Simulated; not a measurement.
Reaction (formal hydrolysis of a C–N bond): `CNC(C)N` + H₂O → `CNC(C)O` + NH₃

Computed with an electronic-structure code on PBE0-D4/def2-TZVP structures; ΔE is electronic, products minus reactants. CBS: MP2 limit from def2 TZ/QZ plus the TZ coupled-cluster correction, frozen cores. This one scheme is used for every species. Functionals use def2-TZVPP. One conformer a species, not always the lowest.

```
             level  ΔE (eV)
            PBE-D4     0.00
            r2SCAN    -0.04
   CCSD/def2-TZVPP     0.01
SCS-MP2/def2-QZVPP     0.04
```

Q: What does CCSD(T)/CBS give? (Estimate.)

A: Computed: +0.04 eV. The listed levels differ from it by -0.04, -0.08, -0.03, 0.00 eV.

Largest T1 diagnostic among the species: 0.010.

The D4 term adds +0.03 eV with B3LYP and +0.02 eV with PBE0; it sums over pairs of atoms, weighted by their polarisabilities, and B3LYP, whose exchange is more repulsive, gets the larger term. In def2-TZVPP, CCSD(T) changes the Hartree–Fock value by +0.07 eV (the triples alone add +0.00 eV) and MP2 changes it by +0.11 eV.

B3LYP here is the variant with VWN-RPA as its local correlation; programs differ in this.

CCSD(T)/CBS has its own doubt, a few kJ/mol and more with outer-core shells, so smaller differences from it don't rank the levels.

Wall times of runs on species here (3 to 15 atoms): PBE0-D4/def2-TZVPP single point (4 runs), 0.2 to 3.4 s each; CCSD(T)/def2-TZVPP single point (4 runs), 0.3 s to 10 min each. They ran on 2 to 4 threads of various AMD EPYC and Arm Neoverse processors (where recorded). Some hosts were shared, and the program was a development build.
